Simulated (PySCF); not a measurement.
# SiH2S (SMILES [SiH]S): MP2/STO-6G

What is the energy change on altering one bond length of SiH2S at MP2/STO-6G? Input form: a Python script.

The calculation is run with PySCF 2.14.0.

10 further runs of the same task are left out: 1 that didn't finish, 9 set aside as unsound or not needed.

### Step 1. The molecule

SiH2S: 4 atoms, total charge 0, spin state singlet. As SMILES, `[SiH]S`. Geometry: relaxed at PBE0-D4/def2-TZVP.

Bond lengths: Si1–S2 2.115 Å, Si1–H3 1.525 Å, S2–H4 1.346 Å. Angles: Si1–S2–H4 97.5°, S2–Si1–H3 89.3°.

### Step 2. A single-point energy at MP2/STO-6G

Input file calc.py:

```python
from pyscf import gto, mp

mol = gto.M(
    atom=[
    ('Si', (-0.262800, -1.074400, 0.161100)),
    ('S', (0.190500, 0.958800, -0.206600)),
    ('H', (1.017500, -1.190800, 0.981400)),
    ('H', (-0.889700, 1.246000, -0.956200)),
],
    max_memory=1860,
    basis='sto-6g',
    verbose=3,
)

mf = mol.RHF()
mf.conv_tol = 1e-10
mf.kernel()
if not mf.converged:
    mf = mf.newton().run(mf.mo_coeff, mf.mo_occ)

pt = mp.MP2(mf, frozen=10).run()
energy = pt.e_tot
print('E = %.10f Eh' % energy)
```

Command:

```bash
$ OMP_NUM_THREADS=1 python calc.py
```

The log of the run:

```text
converged SCF energy = -685.172536574736
E(RMP2) = -685.231086479647  E_corr = -0.0585499049109488
E(SCS-RMP2) = -685.238115823409  E_corr = -0.0655792486728176
E = -685.2310864796 Eh
```

Run time: 1.3 s. Hardware: 1 thread of Intel Xeon Platinum 8259CL at 2.50GHz (Skylake/Cascade Lake), shared host; peak memory 0.12 GiB.

### Step 3. The distorted shape at the same level

Input file geometry.xyz:

```xyz
4

Si    -1.799170    -0.934719    -0.823266
S     -1.345870     1.098481    -1.190966
H      1.017500    -1.190800     0.981400
H     -2.426070     1.385681    -1.940566
```

Input file job.py:

```python
from pyscf import gto, scf, mp

molecule = gto.Mole()
molecule.atom = 'geometry.xyz'
molecule.max_memory = 1860
molecule.verbose = 3
molecule.basis = 'sto-6g'
molecule.spin = 0
molecule.build()

myscf = scf.RHF(molecule)
myscf.conv_tol = 1e-10
myscf.kernel()
if not myscf.converged:
    myscf = myscf.newton().run(myscf.mo_coeff, myscf.mo_occ)

pt = mp.MP2(myscf, frozen=10).run()
e_final = pt.e_tot
print('Final energy', e_final)
```

Command:

```bash
$ OMP_NUM_THREADS=1 python job.py
```

The log of the run:

```text
converged SCF energy = -684.870154208387
E(RMP2) = -685.027288038684  E_corr = -0.157133830296335
E(SCS-RMP2) = -685.050994250126  E_corr = -0.180840041738771
Final energy -685.0272880386835
```

Run time: 1.1 s. Hardware: 1 thread of Intel Xeon Platinum 8259CL at 2.50GHz (Skylake/Cascade Lake), shared host; peak memory 0.12 GiB.

### Step 4. Outcome

At MP2/STO-6G, 10 core orbitals frozen:

| quantity | value |
| --- | --- |
| first shape: total energy | -685.23109 Eh |
| first shape: dipole moment (Hartree–Fock density) | 1.25 D |
| first shape: HOMO energy (Hartree–Fock orbitals) | -6.14 eV |
| first shape: LUMO energy (Hartree–Fock orbitals) | 5.96 eV |
| first shape: HOMO–LUMO gap (Hartree–Fock orbitals) | 12.10 eV |
| first shape: correlation energy (10 core orbitals frozen) | -58.5 mEh |
| distorted shape: total energy | -685.02729 Eh |
| distorted shape: dipole moment (Hartree–Fock density) | 5.64 D |
| distorted shape: HOMO energy (Hartree–Fock orbitals) | -2.24 eV |
| distorted shape: LUMO energy (Hartree–Fock orbitals) | 3.38 eV |
| distorted shape: HOMO–LUMO gap (Hartree–Fock orbitals) | 5.62 eV |
| distorted shape: correlation energy (10 core orbitals frozen) | -157.1 mEh |
| energy change with the Si1–H3 bond stretched from 1.525 to 3.355 Å | 5.546 eV |

In words: One bond (distorted shape) is far stretched, which a spin-restricted single reference describes badly; perturbation theory on it can break down and give far too much correlation. With the Si1–H3 bond stretched from 1.525 to 3.355 Å the energy rises by 5.55 eV (535 kJ/mol). The first shape isn't relaxed at this level, so the change isn't measured from a minimum. A restricted reference can't describe the breaking bond well at this length. The minimal basis adds a large error of its own. Mulliken charges (first shape) of the mean-field density run from -0.23 on H3 to +0.40 on Si1. Mulliken charges (distorted shape) of the mean-field density run from -0.33 on H3 to +0.46 on Si1; they depend strongly on the basis.
